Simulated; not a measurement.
How the cohesive energy of rock-salt AgF moves with the method

No measured value is used here.

```json
[
 {"level (code)": "LDA", "value (eV/atom)": "3.59", "cell (Å³/atom)": "13.74"},
 {"level (code)": "PBE-D3(BJ)", "value (eV/atom)": "3.01", "cell (Å³/atom)": "15.25"},
 {"level (code)": "r²SCAN+rVV10", "value (eV/atom)": "…", "cell (Å³/atom)": "14.57"}
]
```

Problem. What belongs in the gaps?

Solution. 
- r²SCAN+rVV10, value (eV/atom): 3.17

Free atoms are spin-polarised, in the lowest state found; at levels without +SOC their spin–orbit coupling is left out.  Each level is taken at its own relaxed cell. Cutoffs differ between the levels. The program's density-functional and Hartree–Fock values are scalar-relativistic unless marked +SOC, with PAW data made under PBE.
